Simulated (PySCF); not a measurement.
# ROCCSD(T)/ccECP-cc-pVTZ (core potential) run of MgH (SMILES [MgH])

What is the energy change on altering one bond length of MgH at ROCCSD(T)/ccECP-cc-pVTZ (core potential)? The job is set up through a Python script.

The results are computed with PySCF 2.14.0.

6 further runs of the same task are left out: 6 set aside as unsound or not needed.

## (1) Starting point

The species is MgH (2 atoms), meant as a doublet with charge 0. As SMILES, `[MgH]`. Geometry: relaxed at PBE0-D4/def2-TZVP.

Bond lengths: Mg1–H2 1.743 Å.

## (2) The energy at ROCCSD(T)/ccECP-cc-pVTZ (core potential)

File input.xyz:

```xyz
2

Mg    -0.742670     0.243830    -0.385720
H      0.742670    -0.243830     0.385720
```

File input.py:

```python
from pyscf import gto, scf, cc

mol = gto.M(
    atom='input.xyz',
    spin=1,
    verbose=3,
    charge=0,
    basis='ccecp-cc-pvtz',
    max_memory=1860,
    ecp={'Mg': 'ccecp', 'H': 'ccecp'},
)

mf = scf.ROHF(mol)
mf.conv_tol = 1e-10
mf.kernel()
if not mf.converged:
    mf = mf.newton().run(mf.mo_coeff, mf.mo_occ)

mycc = cc.CCSD(mf)
mycc.kernel()
e_t = mycc.ccsd_t()
energy = mycc.e_tot + e_t
print('E = %.10f Eh' % energy)
```

The run is started by

```bash
OMP_NUM_THREADS=1 python input.py
```

Output:

```text
converged SCF energy = -1.32943535708355

WARN: RCCSD method does not support ROHF method. ROHF object is converted to UHF object and UCCSD method is called.

E(UCCSD) = -1.371273999186174  E_corr = -0.04183864210262554
UCCSD(T) correction = -0.000552528655492049
E = -1.3718265278 Eh
```

It took 2.2 s on 1 thread of Arm Neoverse V1, shared host; peak memory 0.28 GiB.

## (3) The distorted shape, same level

File calc.py:

```python
from pyscf import gto, cc

molecule = gto.M(
    atom='''
Mg    -6.455841     2.119553    -3.352966
H      1.403443    -0.460772     0.728905
''',
    charge=0,
    ecp='ccecp',
    unit='bohr',
    basis='ccecp-cc-pvtz',
    max_memory=1860,
    spin=1,
    verbose=3,
)

hf = molecule.ROHF()
hf.conv_tol = 1e-10
hf.kernel()
if not hf.converged:
    hf = hf.newton().run(hf.mo_coeff, hf.mo_occ)

mycc = cc.CCSD(hf)
mycc.kernel()
e_t = mycc.ccsd_t()
etot = mycc.e_tot + e_t
print('Final energy', etot)
```

The run is started by

```bash
OMP_NUM_THREADS=1 python calc.py
```

Output:

```text
converged SCF energy = -1.28830045976437

WARN: RCCSD method does not support ROHF method. ROHF object is converted to UHF object and UCCSD method is called.

E(UCCSD) = -1.322438034242733  E_corr = -0.03413757447836769
UCCSD(T) correction = -6.0700718012137e-06
Final energy -1.3224441043145343
```

It took 2.2 s on 1 thread of Arm Neoverse V1, shared host; peak memory 0.28 GiB.

## (4) Results

Level: ROCCSD(T)/ccECP-cc-pVTZ (core potential).

```
                                                          quantity        value
                                         first shape: total energy  -1.37183 Eh
                 first shape: dipole moment (Hartree–Fock density)       1.52 D
                                   first shape: correlation energy    -42.4 mEh
                                       first shape: (T) correction    -0.55 mEh
                    first shape: ⟨S²⟩ of the reference determinant        0.750
                                        first shape: T1 diagnostic        0.034
                                     distorted shape: total energy  -1.32244 Eh
             distorted shape: dipole moment (Hartree–Fock density)       0.01 D
                               distorted shape: correlation energy    -34.1 mEh
                                   distorted shape: (T) correction    -0.01 mEh
                distorted shape: ⟨S²⟩ of the reference determinant        0.750
                                    distorted shape: T1 diagnostic        0.011
energy change with the Mg1–H2 bond stretched from 1.743 to 4.881 Å     1.344 eV
```

**Reading.** With the Mg1–H2 bond stretched from 1.743 to 4.881 Å the energy rises by 1.34 eV (130 kJ/mol). The first shape isn't relaxed at this level, so the change isn't measured from a minimum. The triples (first shape) make up 1.3 % of the correlation energy. The triples (distorted shape) make up 0.0 % of the correlation energy.
